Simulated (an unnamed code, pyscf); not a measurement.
HO–SiH₂–PH₂ → H₂Si=PH + H₂O, an elimination on the singlet surface: H–P, O–Si broken, H–O formed. Structures and frequencies: ωB97X-D3(BJ)/def2-SVP in PySCF. Wave-function energies: unnamed code, frozen core, RHF or UHF references. In kcal/mol, from the reactant's lowest minimum found.

Cost: rough CPU time of the saddle's run relative to CCSD(T)/cc-pV(D+d)Z, from one job on a shared machine, with the HF step and its search for lower states.

```
level                   barrier  reaction energy  cost
----------------------  -------  ---------------  ----
M06-2X/def2-TZVP          49.32           +56.84     –
ωB97X-D3(BJ)/def2-TZVP    51.74           +58.94     –
CCSD(T)/cc-pV(D+d)Z       49.10           +49.41     1
CCSDT(Q)/cc-pV(D+d)Z      48.79           +49.06   200
CCSD(T)/cc-pV(T+d)Z       50.23           +53.46     9
CCSD(T)/cc-pV(Q+d)Z       50.46           +53.87     –
```

In cc-pV(D+d)Z, going from CCSD(T) to CCSDT(Q) shifts the barrier by -0.31 and the reaction energy by -0.34 kcal/mol. With HF in the quadruple-zeta basis and the correlation energy extrapolated as X⁻³ from X = 3, 4, CCSD(T) gives 50.33 and +54.27; adding the double-zeta shift gives ΔE‡ = 50.02 and ΔE = +53.92 kcal/mol, without core correlation, relativity or geometry relaxation at these levels. On the product side the descent ends in an adduct with a O–Si contact, 10.81 kcal/mol under the separated species and 3.61 kcal/mol under the saddle at ωB97X-D3(BJ)/def2-TZVP. At every level in the table the saddle lies under the separated products, which points to a path from their complex (located at ωB97X-D3(BJ) alone), and parting the products costs more than the saddle. What is counted as broken (O–Si) persists as a longer contact in the product adduct; parting that adduct is a step of its own. This is the saddle that the search found; another between the same sides may lie lower.
